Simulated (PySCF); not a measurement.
# Dipole moment and polarisability across levels of theory

Bicyclo[2.1.0]pentane, C5H8.
Structure used (PBE0-D3(BJ)/def2-SVP), in Å, numbered top down from 1:
```
atom  x, y, z in Å
C1    -0.9351   -0.5720   -0.5910
C2    -0.9916    0.6748    0.3340
C3     0.5196    0.8257    0.1968
C4     1.2049   -0.4245    0.6471
C5     0.5752   -0.3968   -0.7087
H6    -1.2768   -1.5301   -0.1649
H7    -1.4631   -0.4073   -1.5409
H8    -1.5507    1.5041   -0.1221
H9    -1.3686    0.5232    1.3592
H10    1.0577    1.7727    0.1021
H11    0.7678   -1.0362    1.4466
H12    2.2974   -0.3844    0.6595
H13    1.1634   -0.5491   -1.6177
```

PySCF, dipoles from the SCF density, polarisabilities from static response with core orbitals frozen. Isolated species at its PBE0-D3(BJ)/def2-SVP geometry, gas phase.

Q: How do dipole and polarisability depend on functional and basis here?

A: 

| level | μ (D) | error (%) | α (au) | anisotropy (au) |
| --- | --- | --- | --- | --- |
| LDA/def2-SVPD | 0.279 | +7.2 | 57.27 | 7.22 |
| PBE/def2-SVPD | 0.281 | +8.1 | 56.64 | 7.20 |
| B3LYP/def2-SVPD | 0.274 | +5.5 | 55.46 | 6.81 |
| PBE0/def2-SVPD | 0.268 | +3.2 | 54.88 | 6.88 |
| BHandHLYP/def2-SVPD | 0.264 | +1.4 | 53.86 | 6.55 |
| CAM-B3LYP/def2-SVPD | 0.266 | +2.4 | 54.59 | 6.57 |
| wB97X-D/def2-SVPD | 0.257 | -1.3 | 54.63 | 6.68 |
| LC-wPBE/def2-SVPD | 0.253 | -2.5 | 53.08 | 6.42 |
| HF/def2-SVPD | 0.255 | -2.0 | 52.48 | 6.23 |
| PBE0/6-31G* | 0.285 | +9.6 | 47.35 | 6.08 |
| PBE0/6-31+G* | 0.290 | +11.4 | 52.66 | 5.81 |
| PBE0/def2-SVP | 0.276 | +6.1 | 49.11 | 6.09 |
| PBE0/aug-cc-pVDZ | 0.280 | +7.6 | 56.56 | 6.98 |
| PBE0/def2-TZVP | 0.277 | +6.4 | 54.58 | 6.74 |
| PBE0/def2-TZVPD | 0.272 | +4.8 | 56.34 | 7.00 |

Reference dipole: 0.260 D (measured, gas; NIST CCCBDB Release 22 (SRD 101), experimental dipoles). The anisotropy is √(½[(α1 − α2)² + (α2 − α3)² + (α3 − α1)²]). For the dipole, the smallest error is 1.3% (wB97X-D/def2-SVPD) and the largest 11.4% (PBE0/6-31+G*). The dipole runs from 0.25 D (LC-wPBE/def2-SVPD) to 0.29 D (PBE0/6-31+G*). No reference polarisability is at hand; against PBE0 in the largest diffuse basis at hand (def2-TZVPD) the other PBE0 rows deviate by 6-31G* -16%, 6-31+G* -7%, def2-SVP -13%, def2-SVPD -3%, aug-cc-pVDZ 0%, def2-TZVP -3%. In one basis (def2-SVPD) the functionals order the polarisability from HF (lowest) to LDA (highest), a spread of 9%. With PBE0 the polarisability is 50.35 au without diffuse functions (mean of 6-31G*, def2-SVP and def2-TZVP) and 55.11 au with them (mean of 6-31+G*, def2-SVPD, aug-cc-pVDZ and def2-TZVPD). Measured values can belong to vibrating molecules; the computed ones are for one fixed geometry.

Run times: 15 timed runs behind this (inputs of 13 atoms) needed 9.5 s to 1.9 min of wall time each (median 39 s), on one thread of Arm Neoverse N1 (where recorded). Among them: TDDFT PBE0/6-31+G*, 9.5 s; TDDFT HF/def2-SVPD, 17 s; TDDFT wB97X-D/def2-SVPD, 33 s; TDDFT LDA/def2-SVPD, 58 s; TDDFT B3LYP/def2-SVPD, 83 s; TDDFT LC-wPBE/def2-SVPD, 1.9 min. The times give a sense of scale, and aren't a controlled comparison. Some hosts were shared with other jobs.
